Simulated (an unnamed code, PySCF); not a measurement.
Process, species as SMILES: [C-]#[N+]C → CC#N
Structures are relaxed separately at B3LYP-D3(BJ)/def2-TZVP in the unnamed code.

Quantity: isomerisation energy (enthalpy at 298 K, with B3LYP-D3(BJ) rigid-rotor harmonic-oscillator terms from PySCF), in kcal/mol. Correlated levels leave the core frozen unless marked. Spin-orbit coupling is left out. No relativistic terms. CBS marks a two-point X^-3 extrapolation of the correlation energy; Hartree-Fock from the larger set. The bracket is a focal-point correction in the basis named.

From measured enthalpies of formation at 298 K: -21.1 kcal/mol ([C-]#[N+]C 39.1, CRC Handbook; CC#N 18.0, G2/97 table). It holds spin-orbit effects, which the calculations lack, and core correlation, which the frozen-core levels lack. This is an older compilation, not checked against later work.

| level | program | isomerisation energy (kcal/mol) | error against measurement |
|---|---|---|---|
| r2SCAN/def2-TZVPD | unnamed code | -24.8 | -3.7 |
| BHLYP/def2-TZVPD | unnamed code | -22.4 | -1.3 |
| CAM-B3LYP/def2-TZVPD | unnamed code | -23.0 | -1.9 |
| SCS-MP2/cc-pwCVTZ | unnamed code | -25.8 | -4.7 |
| CCSD/STO-3G | unnamed code | -35.8 | -14.7 |
| CCSD(T)/STO-3G | unnamed code | -33.5 | -12.4 |
| RI-MP2/CBS(aug-cc-pVTZ,aug-cc-pVQZ)+[CCSD(T)-MP2]/aug-cc-pVTZ | unnamed code | -24.2 | -3.1 |
